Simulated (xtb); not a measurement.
xtb input:

```bash
xtb mol.xyz --gfn 2 --ohess tight --chrg 0 --uhf 2
```
mol.xyz:
```
5

F     -0.01828069    -1.05168496    -0.84039140
C      0.03056064    -0.02515518    -0.00870148
F     -0.13165710     1.14498583    -0.66830978
F     -0.96974665    -0.11254802     0.85654708
F      1.11755203     0.03225036     0.64457321
```

What final total energy does it print?

-20.87020 Eh (GFN2-xTB). With `--uhf 2` this is a triplet, not the closed-shell ground state of CF4. One C–F bond breaks during the optimisation, so the energy is that of a CF3 radical with a loosely bound F atom.
